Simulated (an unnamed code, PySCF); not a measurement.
Molecule: CH₄O₂, net charge 0, singlet state. 
Coordinates optimised at B3LYP-D3(BJ)/def2-TZVP (unnamed code):
SMILES: C(O)O
```xyz
7

O     -1.0706     0.4529     0.2878
C     -0.1133    -0.5141    -0.0675
O      1.1760     0.0251    -0.2250
H     -1.1199     1.1035    -0.4232
H     -0.3449    -0.9848    -1.0262
H     -0.1496    -1.2587     0.7315
H      1.4512     0.3997     0.6207
```
Charge 0, spin multiplicity 1.


Wanted: enthalpy of formation at 298 K (from the atomisation energy, B3LYP-D3(BJ)/def2-TZVP harmonic zero-point and thermal terms from PySCF, and the atoms' enthalpies of formation in the G2/97 table; no spin-orbit terms, and no core term in the frozen-core levels), in kJ/mol. Cores are frozen in the correlated levels unless marked. UHF or UKS for open shells. Spin-orbit coupling is left out. Non-relativistic. The coupled-cluster limit lacks core correlation, which all-electron functionals hold. CBS(X,Y): correlation extrapolated as X^-3; Hartree-Fock from the larger set. The bracket is a focal-point correction in the basis named.

```json
[
 {"level": "TPSS/def2-TZVPD", "program": "PySCF", "enthalpy of formation at 298 K (kJ/mol)": "-373.7"},
 {"level": "PBE0/STO-3G", "program": "unnamed code", "enthalpy of formation at 298 K (kJ/mol)": "-506.3"},
 {"level": "PBE0-D4/def2-TZVP", "program": "unnamed code + dftd4", "enthalpy of formation at 298 K (kJ/mol)": "-369.6"},
 {"level": "MN15-D3(BJ)/def2-TZVPD", "program": "PySCF + dftd3", "enthalpy of formation at 298 K (kJ/mol)": "-398.6"},
 {"level": "MN15/def2-TZVPD", "program": "PySCF", "enthalpy of formation at 298 K (kJ/mol)": "-398.6"},
 {"level": "LC-wPBE-D4/def2-TZVPD", "program": "unnamed code + dftd4", "enthalpy of formation at 298 K (kJ/mol)": "-382.5"},
 {"level": "CCSD(T)/aug-cc-pVTZ", "program": "unnamed code", "enthalpy of formation at 298 K (kJ/mol)": "-338.9"},
 {"level": "CCSD(T)/cc-pVTZ", "program": "unnamed code", "enthalpy of formation at 298 K (kJ/mol)": "-317.8"},
 {"level": "CCSD(T) with core electrons/cc-pwCVTZ", "program": "unnamed code", "enthalpy of formation at 298 K (kJ/mol)": "-326.1"},
 {"level": "RI-MP2/CBS(aug-cc-pVTZ,aug-cc-pVQZ)+[CCSD(T)-MP2]/aug-cc-pVTZ", "program": "unnamed code", "enthalpy of formation at 298 K (kJ/mol)": "-398.5"}
]
```
